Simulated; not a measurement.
The gradient vanishes at this geometry of SiCH6 (point group C3v).

```xyz
8

Si     0.0000     0.0000    -0.8918
C      0.0000     0.0000     1.0015
H      1.3962     0.0000    -1.4320
H     -0.6981     1.2091    -1.4320
H     -0.6981    -1.2091    -1.4320
H      1.0253     0.0000     1.3955
H     -0.5126     0.8879     1.3955
H     -0.5126    -0.8879     1.3955
```
Charge 0, spin multiplicity 1.

**Question.** A frequency calculation with PBE/def2-TZVP, restricted follows. What does it show?

**Answer.** First-order saddle, 188i cm⁻¹. Modes (cm⁻¹): 188i, 550, 550, 680, 831, 831 (the lowest ones). The imaginary mode is the torsion about the C–Si bond: it moves all six hydrogens, the CH3 and SiH3 groups turning in opposite senses. Stepping along it and relaxing lowers the energy by 1.41 kcal/mol: the network is kept, and the end is three-dimensional, 7 bonds (1 C with 4 neighbours, 1 Si with 4 neighbours), SMILES C[SiH3] (that point against this one: another conformation, staggered against eclipsed, smallest H–C–Si–H torsion 60° against 0°), and the point group is then C3v (minimum).
